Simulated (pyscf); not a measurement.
# Concerted two-bond exchange: •HN–SiH(Cl)–Cl (SMILES [NH][SiH](Cl)Cl) + HF (SMILES F) → H₂N–SiH(F)–Cl (SMILES N[SiH](F)Cl) + Cl• (SMILES [Cl])

Gas phase, doublet surface, charge 0. Bonds broken: Si2–Cl3, H5–F8. Bonds formed: N1–H5, Si2–F8. Structures and frequencies: ωB97X-D3(BJ)/def2-SVP in PySCF.

Transition state (Å):

```xyz
8

N      0.5638     0.4951     1.3631
Si     0.0993    -0.4135    -0.0823
Cl     1.7222    -0.2883    -1.3333
Cl    -1.4723     0.4752    -1.0339
H     -0.0083     0.0686     2.2218
H      0.4644     1.5134     1.3258
H     -0.1535    -1.8171     0.2573
F     -1.2716    -0.2091     2.1974
```

One imaginary mode, 1113i cm⁻¹; descent along it reached the two sides named, in the forms told below.

| bond | change | reactant side (Å) | saddle | product side |
|---|---|---|---|---|
| Si2–Cl3 | breaks | 2.052 | 2.053 | 3.1 |
| H5–F8 | breaks | 0.942 | 1.294 | 3.2 |
| N1–H5 | forms | 1.784 | 1.117 | 1.016 |
| Si2–F8 | forms | 3.1 | 2.7 | 1.621 |

Electronic energies relative to the separated reactants (kcal/mol):

```json
[
 {"level": "ωB97X-D3(BJ)/def2-TZVP", "barrier": "7.1", "reaction energy": "-22.9", "reverse barrier": "30.0"},
 {"level": "PBE/def2-TZVP", "barrier": "-2.9", "reaction energy": "-21.1", "reverse barrier": "18.2"},
 {"level": "r²SCAN/def2-TZVP", "barrier": "0.6", "reaction energy": "-21.6", "reverse barrier": "22.2"},
 {"level": "B3LYP-D3(BJ)/def2-TZVP", "barrier": "3.5", "reaction energy": "-24.5", "reverse barrier": "28.0"},
 {"level": "PBE0-D3(BJ)/def2-TZVP", "barrier": "4.2", "reaction energy": "-21.8", "reverse barrier": "26.1"},
 {"level": "M06-2X/def2-TZVP", "barrier": "10.5", "reaction energy": "-26.8", "reverse barrier": "37.3"},
 {"level": "ωB97M-D3(BJ)/def2-TZVP", "barrier": "7.8", "reaction energy": "-25.2", "reverse barrier": "33.0"},
 {"level": "HF/def2-TZVP", "barrier": "31.9", "reaction energy": "-27.7", "reverse barrier": "59.5"}
]
```

With ωB97M-D3(BJ)/def2-TZVP energies and thermal terms (ideal gas, 1 atm, RRHO with modes under 100 cm⁻¹ raised to 100, one conformer, R ln 2 for chiral ones without a mode under 150 cm⁻¹), in kcal/mol:

| T (K) | ΔH‡ | ΔG‡ | ΔH | ΔG |
|---|---|---|---|---|
| 298 | 7.5 | 17.8 | -22.7 | -20.5 |
| 600 | 7.1 | 28.5 | -22.9 | -18.1 |
| 900 | 7.2 | 39.1 | -22.7 | -15.8 |
| 1200 | 7.5 | 49.7 | -22.3 | -13.5 |

On the reactant side the descent ends in a complex, 7.7 kcal/mol under the separated species and 14.7 kcal/mol under the saddle at ωB97X-D3(BJ)/def2-TZVP. On the product side the descent ends in what is likely a three-electron adduct, which functionals tend to overbind (not fully relaxed), 11.2 kcal/mol under the separated species and 41.2 kcal/mol under the saddle at ωB97X-D3(BJ)/def2-TZVP. At PBE the saddle lies under the separated reactants, which points to a path from their complex (located at ωB97X-D3(BJ) alone). This saddle turned up in a search for another step; its sides and bond changes are read from the two ends of the descent. •HN–SiH(Cl)–Cl lies 21.5 kcal/mol over its isomer H₂N–Si•(Cl)–Cl (electronic energy, ωB97M-D3(BJ)/def2-TZVP). One saddle was located; it need not be the lowest between these sides. Left out: orbital degeneracy and the spin-orbit lowering of Cl.
